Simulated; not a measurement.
Input file:

```yaml
crystal:
  periodic: [false, false, false]
  atoms:
    - {symbol: Al, position_ang: [0.000000, 0.000000, 1.754767]}
    - {symbol: C, position_ang: [0.000000, 0.000000, -0.092933]}
    - {symbol: P, position_ang: [0.000000, 0.000000, -1.661833]}
basis:
  gaussian: {orbitals: cc-pVTZ}
total_charge: 1
magnetization: {spin_polarized: false, initial_magnetization: 3}
correlation: {method: sc_nevpt2, electrons: outside_noble_gas, active_space: {window: {electrons: 11, orbitals: 12}, shells: [{species: Al, l: s, shell: 3}, {species: Al, l: p, shell: 3}, {species: C, l: s, shell: 2}, {species: C, l: p, shell: 2}, {species: P, l: s, shell: 3}, {species: P, l: p, shell: 3}]}}
```

```sh
$ dft run in.yaml --threads 2 --pin off --events-out ev --progress --plain --max-ram 16896MiB --backend cuda --devices 0, --max-vram 18GiB
```

Log:

```
1137 factors; integrals over basis functions are off by at most 1.9e-7 eV
mean field evaluation 1: about -16870.4648 eV, gradient 3.2e1 eV
mean field evaluation 2: about -16870.6518 eV, gradient 3.2e1 eV
mean field evaluation 4: about -16874.3957 eV, gradient 4.4e0 eV
mean field evaluation 8: about -16874.5850 eV, gradient 6.3e-1 eV
mean field evaluation 16: about -16874.5901 eV, gradient 9.8e-5 eV
mean field evaluation 32: about -16874.5901 eV, gradient 1.0e-4 eV
mean field evaluation 64: about -16874.5901 eV, gradient 4.2e-5 eV
mean field evaluation 96: about -16874.5901 eV, gradient 5.3e-4 eV
mean field evaluation 128: about -16874.5710 eV, gradient 8.7e-1 eV
mean field evaluation 160: about -16872.9752 eV, gradient 1.1e0 eV
mean field evaluation 192: about -16874.5901 eV, gradient 5.8e-2 eV
mean field evaluation 224: about -16871.2849 eV, gradient 3.3e1 eV
mean field -16875.11860260 eV, -620.1491702794 hartree, gradient 6.7e-6 eV, S^2 3.750000; 13 other end points of the search recorded, 0 dependent functions left out
reference -16875.11860260 eV, -620.1491702794 hartree; 18, 15 occupied and 80, 83 virtual orbitals, 1137 factors
state -16878.28918712 eV, -620.2656871114 hartree
state -16878.28918712 eV, -620.2656871114 hartree; corrected -16882.67655475 eV, -620.4269198978 hartree
Total energy: -16882.67655475 eV, -620.4269198978 hartree
Checks for a lower state left out: starts, orbital_swaps
```

Natural occupations: 1.9881 1.9716 1.9641 1.4496 1.4496 1.0035 0.5343 0.5343 0.0279 0.0274 0.0274 0.0220.

Ran on 2 threads of AMD EPYC 7R13 with a shared H100 80 GB, shared host: 9 s wall, 0.83 GiB peak host memory.
